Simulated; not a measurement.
CS, SMILES `[C-]#[S+]` (charge 0, multiplicity 1).

Cartesian coordinates (Å):
SMILES: [C-]#[S+]
```xyz
2

C      0.7659     0.0000     0.0000
S     -0.7659     0.0000     0.0000
```
Charge 0, spin multiplicity 1.

Frozen-core energies in cc-pVDZ from the program at a geometry from B3LYP-D3(BJ)/def2-TZVP; the HF reference has <S^2> = 0.00 and the T1 diagnostic is 0.025.

| level | energy (Ha) |
|---|---|
| HF | -435.32974 |
| MP2 | -435.57278 |
| CCSD | -435.58992 |
| CCSD(T) | -435.60407 |

Estimate the energies of CCSDT, CCSDT(Q) and CCSDTQ, and give each level's difference from CCSDTQ.


| level | energy (Ha) | difference from CCSDTQ (mHa) |
|---|---|---|
| MP2 | -435.57278 | 32.96 |
| CCSD | -435.58992 | 15.83 |
| CCSD(T) | -435.60407 | 1.68 |
| CCSDT | -435.60481 | 0.94 |
| CCSDT(Q) | -435.60585 | -0.11 |
| CCSDTQ | -435.60575 | 0.00 |
